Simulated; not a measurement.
# What a trial cell of Y2Sb relaxes into

Computed with an electronic-structure code, DFT PBE, scalar-relativistic, plane waves, PAW. Cutoff 420 eV, Γ-centred k mesh, Gaussian smearing, no spin polarisation in the final step.

The start puts Y2Sb on the marcasite structure type (Pnnm, No. 58), with Sb in place of Fe, Y in place of S, at a guessed volume.

```xyz
6
Lattice="5.4245 0.0000 0.0000 0.0000 6.6206 0.0000 0.0000 0.0000 4.1330" Properties=species:S:1:pos:R:3 pbc="T T T"
Y     1.0871    2.5072    0.0000
Y     4.3375    4.1134    0.0000
Y     3.7993    0.8031    2.0665
Y     1.6252    5.8175    2.0665
Sb    0.0000    0.0000    0.0000
Sb    2.7123    3.3103    2.0665
```

Steps on the 4×4×4 mesh (6 atoms). 10 of 10 steps are shown, and the free energy counts from the last. Trial steps that were taken back and renewals of the plane-wave basis can be among the rows.

```
step  ΔF (meV/atom) V (Å³/atom) P (GPa) largest force component (eV/Å)
   1          680.6        24.74    23.56                           0.324
   2          349.4        27.92    10.07                           0.467
   3          175.5        30.33     5.92                           0.297
   4           79.9        32.40     2.78                           0.189
   5           37.4        33.86     0.51                           0.101
   6           27.5        34.16    -0.47                           0.051
   7           26.7        33.88    -0.09                           0.016
   8            8.9        33.88     0.74                           0.015
   9            0.0        34.20     0.00                           0.036
  10            0.0        34.20    -0.01                           0.036
```

A final relaxation ran on a 6×6×10 mesh. The relaxed crystal, Pnnm (No. 58):

```cif
data_structure
_symmetry_space_group_name_H-M 'Pnnm'
_symmetry_Int_Tables_number 58
_cell_length_a 6.8643
_cell_length_b 7.0964
_cell_length_c 4.1796
_cell_angle_alpha 90.000
_cell_angle_beta 90.000
_cell_angle_gamma 90.000
_cell_volume 203.60
loop_
_atom_site_label
_atom_site_type_symbol
_atom_site_symmetry_multiplicity
_atom_site_Wyckoff_symbol
_atom_site_fract_x
_atom_site_fract_y
_atom_site_fract_z
_atom_site_occupancy
Y1 Y 4 g 0.36660 0.22581 0.00000 1
Sb1 Sb 2 a 0.00000 0.00000 0.00000 1
```

| Item | Value |
| --- | --- |
| Volume per atom | 33.93 Å³ |
| Density | 4.89 g/cm³ |
| Energy over the elements | -0.50 eV/atom |
| Gap on the 6×6×10 mesh | 0 eV (a metal) |

Energies over the elements count from the elements' standard structures at the same level, with no empirical corrections.

The final run used a 6×6×10 mesh on its 6-atom cell and 0.10 eV smearing. For metals, differences of a few meV/atom aren't resolved. Spin–orbit coupling is left out.

A structure relaxed within its symmetry needn't be a true minimum.

Cost: 3 runs of about 5.5 core-minutes in all, on Intel Xeon 6975P-C (Granite Rapids) (shared hosts).